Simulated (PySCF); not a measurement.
Gas-phase reaction: C4H8 (1-butene) ⇌ CH4 + C3H4 (allene)

Method: PySCF energies plus ideal-gas RRHO corrections (1 bar). The comparison is the NASA 1993 polynomial table, which mixes measured and estimated data. S°(298 K) at PBE0/def2-TZVP differs from the NASA 1993 table for C4H8 (1-butene) (-15 J/mol/K); whether the harmonic model or the table's entry is off was not settled. † marks an energy on the PBE0/def2-TZVP geometry and frequencies; other levels use their own. All species are closed-shell singlets. B3LYP is the form with VWN-RPA correlation. The harmonic model lacks anharmonicity and excited electronic states, which grow with temperature; levels with a mode under 35 cm⁻¹ are left out. Internal rotation in C4H8 (1-butene) is treated as a harmonic vibration of one conformer, which makes the entropy rough.

log10 K (1 bar standard state):

| T (K) | table | B3LYP/def2-TZVP† | M06-2X/def2-TZVP† | PBE0/def2-SVP† | PBE0/def2-TZVP |
|---|---|---|---|---|---|
| 500 | -5.8 | -1.8 | -4.5 | -6.5 | -4.9 |
| 800 | -1.2 | 1.6 | -0.1 | -1.3 | -0.4 |
| 1000 | 0.3 | 2.7 | 1.3 | 0.3 | 1.1 |
| 1400 | 2.0 | 3.9 | 2.9 | 2.2 | 2.8 |
| 2500 | 3.9 | 5.0 | 4.5 | 4.1 | 4.4 |
Ten kJ in ΔG° is worth 1.04 decades in K at 500 K and 0.21 at 2500 K.
